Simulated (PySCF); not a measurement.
Compound: 3-methylfuran, C₅H₆O.
SMILES: `Cc1ccoc1`

Level of theory: PySCF, TDDFT CAM-B3LYP/def2-SVPD, vertical, gas phase, core orbitals frozen in the response. Isolated species at its GFN2-xTB geometry, gas phase.

| state | E (eV) | λ (nm) | ν̃ (cm⁻¹) | f | \|μ\| (D) | symmetry | main configurations (H = HOMO, L = LUMO) |
| --- | --- | --- | --- | --- | --- | --- | --- |
| S1 | 6.23 | 199.1 | 50230 | 0.149 | 2.51 | A′ | H→L (97%) |
| S2 | 6.39 | 193.9 | 51570 | 0.0005 | 0.14 | – | H→L+1 (87%) |
| S3 | 6.92 | 179.2 | 55820 | 0.0068 | 0.51 | A′ | H-1→L (53%), H→L+4 (43%) |
| S4 | 6.97 | 177.8 | 56240 | 0.0084 | 0.56 | A″ | H→L+2 (80%) |
| S5 | 7.28 | 170.2 | 58750 | 0.030 | 1.04 | A″ | H→L+3 (85%) |
| S6 | 7.68 | 161.5 | 61930 | 0.0025 | 0.29 | A″ | H→L+6 (73%), H-1→L+1 (13%) |
| S7 | 7.79 | 159.2 | 62800 | 0.0001 | 0.06 | – | H-1→L+1 (62%), H→L+6 (13%), H→L+5 (11%) |
| S8 | 7.97 | 155.5 | 64310 | 0.0018 | 0.24 | – | H→L+5 (69%), H-1→L+2 (10%) |

Triplets, Tamm–Dancoff:

| state | E (eV) | λ (nm) | main configurations (H = HOMO, L = LUMO) |
| --- | --- | --- | --- |
| T1 | 4.05 | 306.3 | H→L (90%) |
| T2 | 5.32 | 233.1 | H-1→L (56%), H→L+4 (35%) |
| T3 | 6.30 | 196.8 | H→L+4 (49%), H-1→L (38%) |

The lowest singlet comes at 199 nm (601 kJ/mol) in the vacuum ultraviolet; it is of moderate strength; its leading configuration is HOMO→LUMO (97%). The lowest level is also the most intense of those listed (f = 0.149). Löwdin shares by element: HOMO carbon 82% or more (atoms not listed hold the other 18%); LUMO (one of a set within 0.03 eV) carbon 52% or more, oxygen 20% (atoms not listed hold the other 28%). Of the 8 states listed, 2 reach f = 0.01 and 2 stay under 0.0005. Orbital energies (eV): HOMO-3 -12.34, HOMO-2 -11.48, HOMO-1 -9.11, HOMO -7.78, LUMO 1.43, LUMO+1 1.43, LUMO+2 1.93. Weighted by f, the mean energy of these states is 6.48 eV. Symmetry labels in Cs follow from the direction of the transition dipole and are given only for states with f of 0.002 or more. Only the lowest 8 singlets were computed, as vertical energies without vibronic structure.

The run took 19 s on one thread of an Arm Neoverse V1, no GPU, shared host.
